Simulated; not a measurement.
Debugging a ladder of basis sets of BH6N, SMILES [BH3-][NH3+] (the DFT code, driven from Python).

Script `basis_bh6n.py`:
```python
'''Basis-set convergence for BH6N.'''

import dft as az
from ase import Atoms


def main() -> None:
    atoms = Atoms(['B', 'N', 'H', 'H', 'H', 'H', 'H', 'H'], positions=[
        (-0.1401, 0.1825, -0.6765),
        (0.1796, -0.2557, 0.7186),
        (-0.1272, -0.6744, -1.4746),
        (-1.2361, 0.6424, -0.697),
        (0.5477, 1.0986, -1.0395),
        (0.099, 0.5582, 1.3908),
        (1.1936, -0.6037, 0.7223),
        (-1.30579, -3.02353, 3.03699),
    ])
    molecule = az.Crystal.molecule_from_ase(atoms)

    calc = molecule.calculation().functional('pbe0')

    energies = {}
    for basis in ['cc-pVDZ', 'cc-pVTZ']:
        summary = calc.basis(gaussian=basis).run(threads=1).report
        size = summary['n_frozen'] + summary['n_occupied'][0] + summary['n_virtual'][0]
        energies[basis] = (summary['reference_energy_ev'] / 27.211386246, summary['free_energy_ev'] / 27.211386246)
        print(f'{basis:14s} {size:4d} orbitals  reference {energies[basis][0]:14.6f} Ha  total {energies[basis][1]:14.6f} Ha')

    last = energies['cc-pVTZ'][1]
    for basis, (_, total) in energies.items():
        print(f'{basis:14s} lies {27.211386 * (total - last):9.4f} eV above cc-pVTZ')


if __name__ == '__main__':
    main()
```

Output of `python basis_bh6n.py`:
```text
cc-pVDZ          58 orbitals  reference     -82.841734 Ha  total     -82.841734 Ha
cc-pVTZ         144 orbitals  reference     -82.873047 Ha  total     -82.873047 Ha
cc-pVDZ        lies    0.8521 eV above cc-pVTZ
cc-pVTZ        lies    0.0000 eV above cc-pVTZ
```

The script ran to its end, but the result can't be trusted. Why?

The fault: one atom is pulled far from the rest. The change:

```diff
--- before
+++ after
@@ -15,3 +15,3 @@
         (1.1936, -0.6037, 0.7223),
-        (-1.30579, -3.02353, 3.03699),
+        (-0.4243, -1.0051, 1.0001),
     ])
```

With that change:

```console
$ python basis_bh6n.py
cc-pVDZ          58 orbitals  reference     -83.087718 Ha  total     -83.087718 Ha
cc-pVTZ         144 orbitals  reference     -83.120518 Ha  total     -83.120518 Ha
cc-pVDZ        lies    0.8925 eV above cc-pVTZ
cc-pVTZ        lies    0.0000 eV above cc-pVTZ
```

Reading the output:
- The drop along the ladder measures the basis error, and is no property of the molecule.
- The geometry is a force-field or estimated start, not a minimum of this method, and the last set is no limit. Much of the fall in a total is atomic energy, which cancels in bond and reaction energies.
- Run time: 3 s on 1 thread of Arm Neoverse V2 (shared host), peak memory 0.26 GiB.
